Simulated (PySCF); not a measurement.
Gas-phase reaction: 2 HCl + 2 C₄H₆ (cyclic) ⇌ t-C₂H₂Cl₂ + 2 C₃H₆ (propylene)

Computed with PySCF (xtb for GFN2) and rigid-rotor harmonic-oscillator thermochemistry at 1 bar. † marks an energy on the PBE0/def2-TZVP geometry and frequencies; other levels use their own. MP2 and CCSD(T) freeze the core. 6-31G* has spherical d functions here. All species are closed-shell singlets. B3LYP is the form with VWN-RPA correlation. MP2 isn't extrapolated to the basis-set limit; its ΔH°(298 K) is -71.3 kJ in def2-SVP and -82.1 kJ in def2-TZVPP. CCSD(T) isn't extrapolated to the basis-set limit; its ΔH°(298 K) is -83.5 kJ in def2-SVP and -91.0 kJ in def2-TZVPP. The harmonic model lacks anharmonicity and excited electronic states, which grow with temperature; levels with a mode under 35 cm⁻¹ are left out. Internal rotation in C₃H₆ (propylene) is treated as a harmonic vibration of one conformer, which makes the entropy rough.

ΔH° and ΔS° at 298 K: B3LYP/6-31G* -128 kJ, -77 J/K; CCSD(T)/def2-SVP† -84 kJ, -78 J/K; GFN2-xTB -65 kJ, -72 J/K; HF/6-31G* -125 kJ, -79 J/K; HF/def2-TZVP† -112 kJ, -78 J/K; MP2/def2-TZVPP† -82 kJ, -78 J/K.

Task: With the heat capacities included, give log10 K (1 bar) at 600, 800, 1600, 1800, 2500 K from B3LYP/6-31G*, CCSD(T)/def2-SVP†, GFN2-xTB, HF/6-31G*, HF/def2-TZVP†, MP2/def2-TZVPP†.

Result: 
```tsv
T (K)	B3LYP/6-31G*	CCSD(T)/def2-SVP†	GFN2-xTB	HF/6-31G*	HF/def2-TZVP†	MP2/def2-TZVPP†
600	7.1	3.2	2.0	6.8	5.7	3.1
800	4.4	1.4	0.6	4.1	3.3	1.3
1600	0.3	-1.2	-1.4	0.1	-0.3	-1.3
1800	-0.2	-1.5	-1.6	-0.3	-0.7	-1.5
2500	-1.1	-2.1	-2.1	-1.3	-1.5	-2.1
```
